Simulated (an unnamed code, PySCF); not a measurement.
System: SiH$_{2}$, charge 0, multiplicity 3. SMILES: [SiH2]
Geometry: optimised at B3LYP-D3(BJ)/def2-TZVP (unnamed code).

Property: vertical ionisation energy (to the doublet state of charge +1; each state is the SCF solution reached for its spin), in eV. Frozen core in correlated methods unless marked; unrestricted references for open shells; no spin-orbit coupling. No relativistic terms. Basis-set limits of correlation are two-point, X^-3; Hartree-Fock from the larger set. The bracket is a focal-point correction in the basis named.

| level | program | vertical ionisation energy (eV) | minus last row |
|---|---|---|---|
| HF/def2-SVPD | unnamed code | 7.72 | -0.49 |
| HF/def2-QZVPPD | unnamed code | 7.70 | -0.51 |
| M06-2X/def2-TZVPD | PySCF | 8.09 | -0.12 |
| MP2/aug-cc-pV(D+d)Z | unnamed code | 8.04 | -0.17 |
| MP2/def2-SVPD | unnamed code | 8.04 | -0.17 |
| MP2/CBS(def2-TZVPPD,def2-QZVPPD) | unnamed code | 8.13 | -0.08 |
| RI-MP2/CBS(def2-TZVPPD,def2-QZVPPD) | unnamed code | 8.13 | -0.08 |
| SCS-MP2/def2-SVPD | unnamed code | 7.92 | -0.29 |
| SCS-MP2/aug-cc-pV(Q+d)Z | unnamed code | 7.98 | -0.23 |
| CCSD/aug-cc-pV(D+d)Z | unnamed code | 8.08 | -0.13 |
| CCSD/aug-cc-pV(Q+d)Z | unnamed code | 8.16 | -0.05 |
| CCSD(T)/aug-cc-pV(Q+d)Z | unnamed code | 8.20 | -0.01 |
| RI-MP2/CBS(aug-cc-pV(T+d)Z,aug-cc-pV(Q+d)Z)+[CCSD(T)-MP2]/aug-cc-pV(T+d)Z | unnamed code | 8.21 | 0.00 |
| RI-MP2/CBS(aug-cc-pV(T+d)Z,aug-cc-pV(Q+d)Z)+[CCSD(T)-MP2]/aug-cc-pV(Q+d)Z | unnamed code | 8.21 | 0.00 |
| CCSD(T)/CBS(aug-cc-pV(T+d)Z,aug-cc-pV(Q+d)Z) | unnamed code | 8.21 | 0.00 |

For comparison, minus the highest occupied orbital energy (PySCF): 6.41 eV at M06-2X/def2-TZVPD, 5.22 eV at TPSSh/def2-TZVPD, 6.03 eV at MN15/def2-TZVPD.
